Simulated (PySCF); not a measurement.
Atom-mapped SMILES (the numbers label the heavy atoms): `[NH2:1][c:2]1[cH:3][cH:4][c:5]([N+:6](=[O:7])[O-:8])[cH:9][cH:10]1` (H(Xn): hydrogen on atom n).

GIAO PBE0/pcSseg-1 shifts (PySCF, gas phase, non-relativistic, equivalent atoms averaged), each against references optimised in the same way as the molecule (NH3, TMS, H2O).

On the GFN2-xTB geometry: N6 394.4, N1 85.1, C2 156.0, C5 141.3, C4/C9 135.4, C3/C10 114.3, O7/O8 606.5, H(C4)/H(C9) 8.58, H(C3)/H(C10) 6.60, H(N1) 4.09 ppm.

Problem. What changes on the PBE0-D3(BJ)/def2-SVP geometry?

Solution. 
```tsv
atoms	δ (ppm)	change
N6	392.3	-2.1
N1	83.3	-1.8
C2	154.7	-1.3
C5	142.7	+1.4
C4/C9	133.2	-2.2
C3/C10	114.0	-0.3
O7/O8	600.4	-6.1
H(C4)/H(C9)	8.33	-0.25
H(C3)/H(C10)	6.42	-0.18
H(N1)	3.73	-0.36
```

Bonds between heavy atoms that differ most (equivalent bonds averaged): C5–N6 1.425 → 1.453 Å, C3–C4 1.373 → 1.383 Å, C2–C3 1.404 → 1.412 Å, N1–C2 1.357 → 1.361 Å, N6–O7 1.218 → 1.214 Å. Mean change of bonds to hydrogen: N–H +0.005 Å, C–H +0.012 Å.

Of two timed runs behind this (PBE0/pcSseg-1 NMR shielding; inputs of 16 atoms), the shorter took 32 s of wall time and the longer 37 s, on one thread of Arm Neoverse V1 (where recorded). Some hosts were shared, so the times are rough.
